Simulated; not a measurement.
Program: an electronic-structure code. Geometries: PBE0-D4/def2-TZVP. ΔE: electronic, gas phase. CBS: MP2 limit from def2 TZ/QZ plus the TZ coupled-cluster correction, frozen cores. This one scheme is used for every species. DFT in def2-TZVPP.

Consider the substitution at a C–F bond: `FC=C(F)F` + HCl → `FC(F)=CCl` + H–F.

```tsv
level	ΔE (kJ/mol)	difference from CCSD(T)/CBS
PBE0-D4	-33.6	5.5
r2SCAN	-28.8	10.3
r2SCANh	-29.9	9.2
CAM-B3LYP	-21.6	17.5
HF/def2-SVP	-4.4	34.7
MP2/def2-TZVPP	-45.9	-6.8
SCS-MP2/def2-TZVPP	-38.1	1.0
CCSD/def2-TZVPP	-30.7	8.4
CCSD(T)/def2-TZVPP	-33.4	5.7
SCS-MP2/def2-QZVPP	-41.1	-2.0
CCSD(T)/CBS	-39.1	0
```

(1) What do rigid-rotor, harmonic-oscillator terms from PBE0-D4/def2-TZVP frequencies (298.15 K, 1 bar) make of the CCSD(T)/CBS value? (An estimate is asked.)

Largest T1 diagnostic among the species: 0.013.

## Answers

(1) The calculation gave: ΔZPE = +3.2 kJ/mol, ΔH = -35.2 kJ/mol, ΔS = -2 J/(mol·K), ΔG = -34.5 kJ/mol.

At CCSD(T), def2-SVP lies +23.0 kJ/mol from the extrapolated value and def2-TZVPP +5.7 kJ/mol. In def2-TZVPP, CCSD(T) changes the Hartree–Fock value by −16.2 kJ/mol (the triples alone add −2.8 kJ/mol) and MP2 changes it by −28.6 kJ/mol. The D4 term adds −4.7 kJ/mol with B3LYP and −2.4 kJ/mol with PBE0; it sums over pairs of atoms, weighted by their polarisabilities, and B3LYP, whose exchange is more repulsive, gets the larger term.

B3LYP here is the variant with VWN-RPA as its local correlation; programs differ in this.

CCSD(T)/CBS has its own doubt, a few kJ/mol and more with outer-core shells, so smaller differences from it don't rank the levels.

Wall times of runs on species here (2 to 6 atoms): PBE0-D4/def2-TZVPP single point (4 runs), 0.15 to 1.7 s each; CCSD(T)/def2-SVP single point (4 runs), 0.1 to 2.2 s each; MP2/def2-QZVPP single point (2 runs), 7.5 to 9.5 s each; PBE0-D4/def2-TZVP vibrational analysis (4 runs), 1.2 to 53 s each. They ran on 2 to 4 threads of Intel Xeon Platinum 8488C (where recorded). Some hosts were shared with other jobs. The program was a development build.
